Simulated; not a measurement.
System: H6SiN3O, net charge 0, doublet state. SMILES: [O][Si](N)(N)N
Geometry: optimised at B3LYP-D3(BJ)/def2-TZVP.

Wanted: enthalpy of formation at 298 K, in kcal/mol. Set-up: valence correlation only; LANL2DZ with its own core potentials from Na on; dispersion terms only where a functional's name holds one; no spin-orbit coupling; open shells spin-unrestricted; non-relativistic. Basis-set limits of correlation are two-point, X^-3; Hartree-Fock from the larger set. Ab initio and DFT rows: single points at B3LYP-D3(BJ) geometries, with unscaled harmonic terms from B3LYP/6-31G* at its own minima, enthalpies of formation by atomisation with measured atoms.

```
species         coefficient  E at B3LYP/LANL2DZ, Eh  E at wB97M-V/def2-TZVPD, Eh  H(298 K) - E, kcal/mol
--------------  -----------  -------------------------------  ------------------------------------  ----------------------
N[Si](N)(N)[O]           +1                       -246.99685                            -532.67674                   56.80
H atom                   -6                         -0.49891                              -0.49411                       -
N atom                   -3                        -54.59599                             -54.59266                       -
O atom                   -1                        -75.08172                             -75.07806                       -
Si atom                  -1                         -3.76347                            -289.35271                       -
```

The atoms take no thermal term, since their enthalpies of formation at 0 K are used: the result is the sum of coefficient times E, plus the molecule's thermal term, plus number times (enthalpy of formation minus H(298) - H(0)) over the atoms. Measured values of the atoms (G2/97 table in ASE), kcal/mol:

```csv
atom,number,enthalpy of formation of the gas at 0 K,H(298) - H(0) of the element's standard state
H,6,51.63,1.01
N,3,112.53,1.04
O,1,58.99,1.04
Si,1,106.60,0.76
```

Coupled cluster is a level with limits of its own, used here on species with T1 under 0.025 (0.045 for open shells) and stable references: CCSD(T)/CBS(cc-pV(T+d)Z,cc-pV(Q+d)Z). Value to compare with, CCSD(T)/CBS(cc-pV(T+d)Z,cc-pV(Q+d)Z): -79.7 kcal/mol. 1 Eh = 627.5095 kcal/mol.

Question: Work the quantity out at each level, and compare with CCSD(T)/CBS(cc-pV(T+d)Z,cc-pV(Q+d)Z).

Answer: 
- B3LYP/LANL2DZ: the sum of coefficient times E is -1.37023 Eh, or -859.83 kcal/mol; the thermal terms add 56.80; the atoms' measured terms add 801.98. Result: -1.1 kcal/mol. Its difference against CCSD(T)/CBS(cc-pV(T+d)Z,cc-pV(Q+d)Z) is 78.6 kcal/mol.
- wB97M-V/def2-TZVPD: the sum of coefficient times E is -1.50333 Eh, or -943.35 kcal/mol; the thermal terms add 56.80; the atoms' measured terms add 801.98. Result: -84.6 kcal/mol. Its difference against CCSD(T)/CBS(cc-pV(T+d)Z,cc-pV(Q+d)Z) is -4.9 kcal/mol.
